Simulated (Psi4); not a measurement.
# [CHO2]− (formate(1-)): CCSD/cc-pVTZ

What is the energy change on altering one bond length of [CHO2]− (formate(1-)) at CCSD/cc-pVTZ? The job is set up through a Python script.

The results are computed with Psi4 1.11.

2 further runs of the same task are left out: 2 set aside as unsound or not needed.

**1. The system as given**

[CHO2]− has 4 atoms, charge -1, and is taken as a singlet. As SMILES, `O=C[O-]`. The coordinates come from a PBE0-D4/def2-TZVPD relaxation.

Bond lengths: O1–C2 1.246 Å, C2–O3 1.246 Å, C2–H4 1.139 Å. Angles: O1–C2–O3 130.4°, O1–C2–H4 114.8°, O3–C2–H4 114.8°.

**2. A single-point energy at CCSD/cc-pVTZ**

cho2.py

```python
import psi4

psi4.set_memory(2200000000)
psi4.set_num_threads(1)
psi4.core.set_output_file('psi4.out', False)

molecule = psi4.geometry("""
-1 1
O     -1.183780     0.021190     0.418310
C     -0.008510    -0.020630     0.007780
O      0.790720    -0.973690    -0.058790
H      0.401570     0.973130    -0.367300
symmetry c1
""")

psi4.set_options({
    'puream': True,
    'e_convergence': 1e-09,
    'd_convergence': 1e-08,
    'scf_type': 'pk',
    'num_frozen_docc': 3,
})

e, wfn = psi4.energy("ccsd/cc-pVTZ", return_wfn=True)
print(f'total energy {e:.8f} hartree = {e * 27.211386:.5f} eV')
```

The run is started by

```bash
$ python cho2.py
```

psi4.out:

```text
[...]
  Running in c1 symmetry.
[...]
  Nuclear repulsion =   62.760027848885883
[...]
  Multiplicity = 1
[...]
  Nalpha       = 12
  Nbeta        = 12
[...]
    Number of basis functions: 104
[...]
   @RHF iter   1:  -188.12561249230740   -8.83726e-01   5.88400e-03 DIIS/ADIIS
[...]
   @RHF iter  12:  -188.26374207057319   -7.95808e-13   1.52196e-09 DIIS
[...]
    Orbital Energies [Eh]
    ---------------------
    Doubly Occupied:
       1A    -20.266610     2A    -20.266575     3A    -11.108002
       4A     -1.145944     5A     -1.049260     6A     -0.539374
       7A     -0.417493     8A     -0.375602     9A     -0.332550
      10A     -0.195644    11A     -0.174303    12A     -0.174072
[...]
  @RHF Final Energy:  -188.26374207057319
   => Energetics <=
    Nuclear Repulsion Energy =             62.7600278488858834
    One-Electron Energy =                -389.9566851118550517
    Two-Electron Energy =                 138.9329151923959671
    Total Energy =                       -188.2637420705731870
[...]
 Multipole Moments:
 ------------------------------------------------------------------------------------
     Multipole            Electronic (a.u.)      Nuclear  (a.u.)        Total (a.u.)
 ------------------------------------------------------------------------------------
 L = 1.  Multiply by 2.5417464519 to convert [e a0] to [Debye]
 Dipole X            :         -0.2922455            0.5005258            0.2082803
 Dipole Y            :         -0.7082605            1.2129304            0.5046698
 Dipole Z            :          0.2673106           -0.4578112           -0.1905006
 Magnitude           :                                                    0.5782411
[...]
      * MP2 total energy                      = -188.900362193839015
[...]
      * CCSD total energy                     = -188.899146840070955
```

Standard output:

```text
total energy -188.89914684 hartree = -5140.20760 eV
```

Run time: 38 s. Hardware: 1 thread of Intel Xeon Platinum 8259CL at 2.50GHz (Skylake/Cascade Lake), shared host; peak memory 1.3 GiB.

**3. The distorted shape**

run.py

```python
import psi4

psi4.set_memory('2200 MB')
psi4.set_num_threads(1)
psi4.core.set_output_file('run.log', False)

mol = psi4.geometry("""
-1 1
O     -2.57024863     0.05190133     0.90689091
C     -0.01608157    -0.03898505     0.01470207
O      1.49424424    -1.84000743    -0.11109700
H      0.75885732     1.83894918    -0.69409641
units bohr
symmetry c1
no_reorient
no_com
""")

options = {'puream': True, 'e_convergence': 1e-09, 'd_convergence': 1e-08, 'scf_type': 'pk', 'num_frozen_docc': 3}
psi4.set_options(options)

result = psi4.energy("ccsd/cc-pVTZ")
print(f'total energy {result:.8f} hartree = {result * 27.211386:.5f} eV')
```

The run is started by

```bash
$ python run.py
```

run.log:

```text
[...]
  Running in c1 symmetry.
[...]
  Nuclear repulsion =   58.889904984018131
[...]
  Multiplicity = 1
[...]
  Nalpha       = 12
  Nbeta        = 12
[...]
    Number of basis functions: 104
[...]
   @RHF iter   1:  -188.06718663330810   -1.16812e+00   6.16934e-03 DIIS/ADIIS
[...]
   @RHF iter  13:  -188.22459445836006   -6.79279e-12   6.22543e-09 DIIS
[...]
    Orbital Energies [Eh]
    ---------------------
    Doubly Occupied:
       1A    -20.304623     2A    -20.260164     3A    -11.139019
       4A     -1.137843     5A     -0.983740     6A     -0.559899
       7A     -0.413678     8A     -0.353521     9A     -0.315327
      10A     -0.194276    11A     -0.174185    12A     -0.163998
[...]
  @RHF Final Energy:  -188.22459445836006
   => Energetics <=
    Nuclear Repulsion Energy =             58.8899049840181306
    One-Electron Energy =                -382.2284504915743355
    Two-Electron Energy =                 135.1139510491961460
    Total Energy =                       -188.2245944583600590
[...]
 Multipole Moments:
 ------------------------------------------------------------------------------------
     Multipole            Electronic (a.u.)      Nuclear  (a.u.)        Total (a.u.)
 ------------------------------------------------------------------------------------
 L = 1.  Multiply by 2.5417464519 to convert [e a0] to [Debye]
 Dipole X            :          8.9934337           -7.9456672            1.0477665
 Dipole Y            :         13.7436390          -12.6998099            1.0438291
 Dipole Z            :         -6.3750375            5.7604673           -0.6145702
 Magnitude           :                                                    1.6015899
[...]
      * MP2 total energy                      = -188.874084405980767
[...]
      * CCSD total energy                     = -188.870556994866149
```

On the terminal:

```text
total energy -188.87055699 hartree = -5139.42963 eV
```

It took 43 s on 1 thread of Intel Xeon Platinum 8259CL at 2.50GHz (Skylake/Cascade Lake), shared host; peak memory 1.3 GiB.

**4. Results**

Level: CCSD/cc-pVTZ, 3 core orbitals frozen.

| quantity | value |
| --- | --- |
| first shape: total energy | -188.89915 Eh |
| first shape: HOMO energy (Hartree–Fock orbitals) | -4.74 eV |
| first shape: LUMO energy (Hartree–Fock orbitals) | 9.91 eV |
| first shape: HOMO–LUMO gap (to an unbound level, set by the basis) | 14.65 eV |
| first shape: correlation energy (3 core orbitals frozen) | -635.4 mEh |
| first shape: T1 diagnostic | 0.018 |
| distorted shape: total energy | -188.87056 Eh |
| distorted shape: HOMO energy (Hartree–Fock orbitals) | -4.46 eV |
| distorted shape: LUMO energy (Hartree–Fock orbitals) | 9.57 eV |
| distorted shape: HOMO–LUMO gap (to an unbound level, set by the basis) | 14.03 eV |
| distorted shape: correlation energy (3 core orbitals frozen) | -646.0 mEh |
| distorted shape: T1 diagnostic | 0.023 |
| energy change with the O1–C2 bond stretched from 1.246 to 1.433 Å | 0.778 eV |

In words: With the O1–C2 bond stretched from 1.246 to 1.433 Å the energy rises by 0.78 eV (75.1 kJ/mol). The first shape isn't relaxed at this level, so the change isn't measured from a minimum. The T1 diagnostic (distorted shape) of 0.023 is above the customary mark for such species, so a single reference may not serve.
